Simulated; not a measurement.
The input, for the program:

```yaml
crystal:
  periodic: [false, false, false]
  atoms:
    - {symbol: Na, position_ang: [0.000000, 0.000000, 1.698747]}
    - {symbol: H, position_ang: [0.000000, 0.000000, -5.463253]}
    - {symbol: H, position_ang: [0.000000, 0.000000, 3.764507]}
basis:
  gaussian: {orbitals: def2-TZVPP}
total_charge: -1
magnetization: {spin_polarized: false}
correlation: {method: ccsdtq, electrons: all}
```

```sh
$ dft run in.yaml --threads 1 --pin off --events-out ev --progress --plain --max-ram 2393MiB
```

Q: One thing in this input was set wrong on purpose, beside settings that are merely unusual. What is the gravest fault, and what does the program do?

A: Too large for memory. How the run ends: out of memory.
```
712 factors; integrals over basis functions are off by at most 2.2e-7 eV
mean field evaluation 1: about -4431.4118 eV, gradient 7.1e0 eV
mean field evaluation 2: about -4431.4115 eV, gradient 7.0e0 eV
mean field evaluation 4: about -4431.8269 eV, gradient 4.8e-1 eV
mean field evaluation 8: about -4431.8328 eV, gradient 9.9e-2 eV
mean field evaluation 16: about -4431.4118 eV, gradient 7.1e0 eV
mean field -4431.83334493 eV, -162.8668714217 hartree, gradient 2.6e-6 eV, S^2 0.000000; 0 other end points of the search recorded, 0 dependent functions left out; unrestricted orbitals would lower it
reference -4431.83334493 eV, -162.8668714217 hartree; 7, 7 occupied and 53, 53 virtual orbitals, 712 factors
Error: with its amplitudes the run needs 13.38 GiB of memory by its plan, which may be too low or too high, and 2.33 GiB are given
refused for memory
```

Time and hardware: the CCSDTQ/def2-TZVPP run behind this (3 atoms in its input) lasted 1.1 s of wall time on one thread of Intel Xeon Platinum 8259CL. The host was shared with other jobs. The program was a development build.
